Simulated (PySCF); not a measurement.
# NH3: NMR shifts at several levels of theory

How much do the NMR shifts of NH3 (`N`) depend on the level of theory, and what does each level cost?

Computed with PySCF 2.14.0, with density-fitted response routines of our own, on a single molecule in the gas phase. Atoms are numbered from 0 throughout.

**1. The molecule as given**

4 atoms, charge 0, multiplicity 1; geometry from: GFN2-xTB.

Bonds of the start (Å): N0–H1 1.01, N0–H2 1.01, N0–H3 1.01.

**2. Shielding tensors: X3LYP/pcJ-1**

What the job is given:

```
{"job": {"kind": "nmr", "xc": "X3LYP", "basis": "pcJ-1", "pop": false}, "charge": 0, "multiplicity": 1}
N      0.005567     0.002694     0.269341
H      0.924501    -0.196064    -0.106804
H     -0.630350    -0.700539    -0.086466
H     -0.289484     0.898682    -0.098925
```

Method: GIAO X3LYP/pcJ-1 NMR shielding, non-relativistic, gas phase.

On the command line:

```sh
> OMP_NUM_THREADS=1 python probes_run.py task.json out
```

One launch serves the whole session: the jobs run in the order shown.

Log:

```text
coarse grid: 2928 points
cycle   1  E = -56.4951017082  dE = -8.230e-02  |g| = 4.058e-01  |ddm| = 1.174e+00
cycle   2  E = -56.4698292392  dE =  2.527e-02  |g| = 5.429e-01  |ddm| = 5.387e-01
cycle   3  E = -56.5300353298  dE = -6.021e-02  |g| = 1.925e-02  |ddm| = 3.020e-01
cycle   4  E = -56.5300967314  dE = -6.140e-05  |g| = 3.517e-03  |ddm| = 1.438e-02
cycle   5  E = -56.5300988023  dE = -2.071e-06  |g| = 1.801e-04  |ddm| = 1.888e-03
final grid: 27112 points
cycle   6  E = -56.5342817389  dE = -1.121e-05  |g| = 4.297e-03  |ddm| = 5.045e-03
cycle   7  E = -56.5342785798  dE =  3.159e-06  |g| = 5.959e-03  |ddm| = 5.260e-03
cycle   8  E = -56.5342854263  dE = -6.846e-06  |g| = 6.616e-05  |ddm| = 2.997e-03
cycle   9  E = -56.5342854270  dE = -7.837e-10  |g| = 7.995e-06  |ddm| = 3.700e-05
converged SCF energy = -56.5342854270

GIAO shielding tensors (ppm)
atom      isotropic    diamagn.    paramagn.     s11        s22        s33       span
  0 N      267.829     316.041     -48.213    225.987    288.738    288.761     62.773
  1 H       31.988      30.641       1.348     26.191     26.944     42.830     16.639
  2 H       31.985      30.640       1.345     26.189     26.941     42.825     16.636
  3 H       31.986      30.640       1.346     26.190     26.941     42.827     16.637
```

Wall time 0.6 s (1 thread, shared host).

Shifts follow as δ = σ(reference) − σ, with reference shieldings (ppm) from runs at the same level and on the same kind of geometry: 1H TMS 31.94, 15N NH3 267.8. The references are single molecules in the gas phase, so shifts against H2O, NH3, PH3, H3PO4 or CFCl3 are not on the usual liquid scales and can be off by tens of ppm. This molecule is itself the reference for 15N, where its shift is zero by definition. Atoms listed in one row are averaged.

```
     atoms             environment  σ (ppm)  δ (ppm)
H1, H2, H3  hydrogen on a nitrogen    31.99    -0.05
        N0  nitrogen bonded to 3 H    267.8      0.0
```

**3. Shielding tensors: PW91/pcJ-1**

What the job is given:

```
{"job": {"kind": "nmr", "xc": "PW91", "basis": "pcJ-1", "pop": false}, "charge": 0, "multiplicity": 1}
N      0.005567     0.002694     0.269341
H      0.924501    -0.196064    -0.106804
H     -0.630350    -0.700539    -0.086466
H     -0.289484     0.898682    -0.098925
```

With the program's defaults for keys left out, this is: GIAO PW91/pcJ-1 NMR shielding, non-relativistic, gas phase.

Log:

```text
coarse grid: 2928 points
cycle   1  E = -56.4779206971  dE = -5.247e-02  |g| = 4.939e-01  |ddm| = 1.177e+00
cycle   2  E = -56.3785283117  dE =  9.939e-02  |g| = 8.376e-01  |ddm| = 8.026e-01
cycle   3  E = -56.5299611322  dE = -1.514e-01  |g| = 2.404e-02  |ddm| = 5.239e-01
cycle   4  E = -56.5300642473  dE = -1.031e-04  |g| = 5.449e-03  |ddm| = 2.370e-02
cycle   5  E = -56.5300693717  dE = -5.124e-06  |g| = 3.145e-04  |ddm| = 4.127e-03
final grid: 27112 points
cycle   6  E = -56.5340204037  dE = -1.575e-05  |g| = 7.414e-03  |ddm| = 8.631e-03
cycle   7  E = -56.5339986669  dE =  2.174e-05  |g| = 1.291e-02  |ddm| = 1.063e-02
cycle   8  E = -56.5340314015  dE = -3.273e-05  |g| = 1.325e-04  |ddm| = 6.775e-03
cycle   9  E = -56.5340314040  dE = -2.498e-09  |g| = 2.561e-05  |ddm| = 1.033e-04
cycle  10  E = -56.5340314041  dE = -1.080e-10  |g| = 3.830e-06  |ddm| = 2.348e-05
converged SCF energy = -56.5340314041

GIAO shielding tensors (ppm)
atom      isotropic    diamagn.    paramagn.     s11        s22        s33       span
  0 N      268.116     316.064     -47.948    225.101    289.612    289.634     64.533
  1 H       32.056      30.636       1.421     26.321     27.047     42.801     16.480
  2 H       32.053      30.636       1.418     26.319     27.044     42.797     16.477
  3 H       32.054      30.635       1.419     26.320     27.044     42.798     16.478
```

Run time: 0.7 s. Hardware: 1 thread, shared host.

This run: δ N0 0.0, H1 -0.28 ppm (means over like atoms).

**4. NMR shieldings: HF/3-21G**

What the job is given:

```
{"job": {"kind": "nmr", "xc": "HF", "basis": "3-21G", "pop": false}, "charge": 0, "multiplicity": 1}
N      0.005567     0.002694     0.269341
H      0.924501    -0.196064    -0.106804
H     -0.630350    -0.700539    -0.086466
H     -0.289484     0.898682    -0.098925
```

Level: GIAO HF/3-21G NMR shielding, non-relativistic, gas phase.

Log:

```text
final grid: 27112 points
cycle   1  E = -55.8583695546  dE = -1.630e-01  |g| = 2.156e-01  |ddm| = 1.433e+00
cycle   2  E = -55.8698142702  dE = -1.144e-02  |g| = 6.681e-02  |ddm| = 1.897e-01
cycle   3  E = -55.8708131645  dE = -9.989e-04  |g| = 2.100e-02  |ddm| = 6.051e-02
cycle   4  E = -55.8709525641  dE = -1.394e-04  |g| = 4.013e-03  |ddm| = 2.303e-02
cycle   5  E = -55.8709681528  dE = -1.559e-05  |g| = 8.883e-04  |ddm| = 1.500e-02
cycle   6  E = -55.8709690388  dE = -8.860e-07  |g| = 1.121e-04  |ddm| = 4.580e-03
cycle   7  E = -55.8709690469  dE = -8.124e-09  |g| = 1.066e-05  |ddm| = 4.134e-04
cycle   8  E = -55.8709690469  dE = -6.207e-11  |g| = 6.898e-07  |ddm| = 3.229e-05
converged SCF energy = -55.8709690469

GIAO shielding tensors (ppm)
atom      isotropic    diamagn.    paramagn.     s11        s22        s33       span
  0 N      273.252     315.837     -42.585    248.124    285.803    285.828     37.703
  1 H       33.771      30.985       2.786     27.870     29.473     43.968     16.097
  2 H       33.767      30.983       2.785     27.869     29.471     43.963     16.094
  3 H       33.768      30.983       2.785     27.870     29.471     43.964     16.094
```

Wall time 0.1 s (1 thread, shared host).

Key values: δ N0 0.0, H1 0.11 ppm (means over like atoms).

**5. Nuclear shieldings: LDA/3-21G**

What the job is given:

```
{"job": {"kind": "nmr", "xc": "LDA", "basis": "3-21G", "pop": false}, "charge": 0, "multiplicity": 1}
N      0.005567     0.002694     0.269341
H      0.924501    -0.196064    -0.106804
H     -0.630350    -0.700539    -0.086466
H     -0.289484     0.898682    -0.098925
```

With the program's defaults for keys left out, this is: GIAO LDA/3-21G NMR shielding, non-relativistic, gas phase.

Log:

```text
coarse grid: 2928 points
cycle   1  E = -55.6985039892  dE = -6.090e-02  |g| = 4.457e-01  |ddm| = 1.445e+00
cycle   2  E = -55.6420029812  dE =  5.650e-02  |g| = 6.850e-01  |ddm| = 8.338e-01
cycle   3  E = -55.7414861020  dE = -9.948e-02  |g| = 7.599e-03  |ddm| = 5.143e-01
cycle   4  E = -55.7415089954  dE = -2.289e-05  |g| = 1.387e-03  |ddm| = 2.069e-02
cycle   5  E = -55.7415094073  dE = -4.119e-07  |g| = 1.631e-04  |ddm| = 1.451e-03
final grid: 27112 points
cycle   6  E = -55.7424952137  dE = -2.005e-06  |g| = 1.768e-03  |ddm| = 4.330e-03
cycle   7  E = -55.7424942763  dE =  9.374e-07  |g| = 2.838e-03  |ddm| = 3.383e-03
cycle   8  E = -55.7424958793  dE = -1.603e-06  |g| = 3.918e-05  |ddm| = 1.891e-03
cycle   9  E = -55.7424958798  dE = -4.865e-10  |g| = 1.650e-06  |ddm| = 7.777e-05
converged SCF energy = -55.7424958798

GIAO shielding tensors (ppm)
atom      isotropic    diamagn.    paramagn.     s11        s22        s33       span
  0 N      271.940     313.721     -41.781    242.093    286.850    286.876     44.782
  1 H       33.265      30.396       2.868     27.445     28.968     43.381     15.936
  2 H       33.262      30.394       2.868     27.444     28.966     43.376     15.932
  3 H       33.263      30.395       2.868     27.445     28.967     43.377     15.932
```

It took 0.1 s on 1 thread, shared host.

In short: δ N0 0.0, H1 -0.55 ppm (means over like atoms).

**6. Shielding tensors: PBE/3-21G**

What the job is given:

```
{"job": {"kind": "nmr", "xc": "PBE", "basis": "3-21G", "pop": false}, "charge": 0, "multiplicity": 1}
N      0.005567     0.002694     0.269341
H      0.924501    -0.196064    -0.106804
H     -0.630350    -0.700539    -0.086466
H     -0.289484     0.898682    -0.098925
```

Method: GIAO PBE/3-21G NMR shielding, non-relativistic, gas phase.

Log:

```text
coarse grid: 2928 points
cycle   1  E = -56.1126772987  dE = -6.438e-02  |g| = 4.291e-01  |ddm| = 1.452e+00
cycle   2  E = -56.0632394678  dE =  4.944e-02  |g| = 6.445e-01  |ddm| = 8.098e-01
cycle   3  E = -56.1526263999  dE = -8.939e-02  |g| = 7.566e-03  |ddm| = 5.032e-01
cycle   4  E = -56.1526472637  dE = -2.086e-05  |g| = 1.209e-03  |ddm| = 1.930e-02
cycle   5  E = -56.1526475742  dE = -3.105e-07  |g| = 1.401e-04  |ddm| = 1.230e-03
final grid: 27112 points
cycle   6  E = -56.1496845507  dE = -9.345e-07  |g| = 7.276e-03  |ddm| = 7.081e-03
cycle   7  E = -56.1496699978  dE =  1.455e-05  |g| = 1.118e-02  |ddm| = 1.266e-02
cycle   8  E = -56.1496951738  dE = -2.518e-05  |g| = 1.638e-05  |ddm| = 7.677e-03
cycle   9  E = -56.1496951738  dE = -7.050e-11  |g| = 1.175e-06  |ddm| = 2.328e-05
converged SCF energy = -56.1496951738

GIAO shielding tensors (ppm)
atom      isotropic    diamagn.    paramagn.     s11        s22        s33       span
  0 N      265.747     313.497     -47.750    237.406    279.904    279.930     42.524
  1 H       33.623      30.755       2.868     27.964     29.657     43.248     15.284
  2 H       33.620      30.753       2.867     27.963     29.655     43.243     15.280
  3 H       33.621      30.754       2.868     27.964     29.656     43.245     15.281
```

Wall time 0.2 s (1 thread, shared host).

Key values: δ N0 0.0, H1 -0.48 ppm (means over like atoms).

**7. Shielding tensors: BLYP/3-21G**

What the job is given:

```
{"job": {"kind": "nmr", "xc": "BLYP", "basis": "3-21G", "pop": false}, "charge": 0, "multiplicity": 1}
N      0.005567     0.002694     0.269341
H      0.924501    -0.196064    -0.106804
H     -0.630350    -0.700539    -0.086466
H     -0.289484     0.898682    -0.098925
```

Method: GIAO BLYP/3-21G NMR shielding, non-relativistic, gas phase.

Log:

```text
coarse grid: 2928 points
cycle   1  E = -56.1543486843  dE = -5.526e-02  |g| = 4.537e-01  |ddm| = 1.455e+00
cycle   2  E = -56.0928823065  dE =  6.147e-02  |g| = 6.989e-01  |ddm| = 8.884e-01
cycle   3  E = -56.1989407328  dE = -1.061e-01  |g| = 7.956e-03  |ddm| = 5.679e-01
cycle   4  E = -56.1989636507  dE = -2.292e-05  |g| = 1.168e-03  |ddm| = 2.052e-02
cycle   5  E = -56.1989639752  dE = -3.244e-07  |g| = 1.050e-04  |ddm| = 1.536e-03
final grid: 27112 points
cycle   6  E = -56.1963711755  dE =  5.295e-07  |g| = 4.830e-03  |ddm| = 5.056e-03
cycle   7  E = -56.1963640524  dE =  7.123e-06  |g| = 7.676e-03  |ddm| = 8.817e-03
cycle   8  E = -56.1963758938  dE = -1.184e-05  |g| = 1.821e-05  |ddm| = 5.323e-03
cycle   9  E = -56.1963758939  dE = -1.112e-10  |g| = 4.839e-07  |ddm| = 3.798e-05
converged SCF energy = -56.1963758939

GIAO shielding tensors (ppm)
atom      isotropic    diamagn.    paramagn.     s11        s22        s33       span
  0 N      261.732     312.457     -50.725    233.768    275.700    275.727     41.959
  1 H       33.711      30.811       2.900     28.129     29.982     43.022     14.893
  2 H       33.708      30.809       2.899     28.128     29.981     43.017     14.888
  3 H       33.709      30.810       2.899     28.129     29.981     43.018     14.889
```

Wall time 0.2 s (1 thread, shared host).

This run: δ N0 0.0, H1 -0.44 ppm (means over like atoms).

[end of part 1 of 2]
